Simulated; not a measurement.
For cubic perovskite KTaO3, PBE-D4 (plane waves, PAW) gives:

* **equilibrium lattice constant a**: 4.011 Å
* **formation enthalpy**: -2.731 eV/atom

What does r²SCAN (plane waves, PAW) give for the same quantities?


- lattice constant a: 3.990 Å (drops by 0.5 %)
- formation enthalpy: -2.928 eV/atom (moves by -0.197 eV/atom)

Changes are worked out from the printed values.

Unless a cell is named, each level is at its own relaxed cell (PBE-D4 12.90, r²SCAN 12.71 Å³/atom).

Levels without +SOC leave out spin–orbit coupling, which shifts energies and cells of such heavy elements.

Caveats: in the PBE-D4 runs behind the formation enthalpy (static lattice, 0 K, from bcc K, bcc Ta and O₂ gas), an interatomic distance lies near a switch of the dispersion term, which can move a relaxed cell. The relaxation could not lower the start's symmetry, so the cell can be a saddle point above a distorted one (PBE-D4, r²SCAN). The program's density-functional and Hartree–Fock values are scalar-relativistic unless marked +SOC, with PAW data made under PBE.
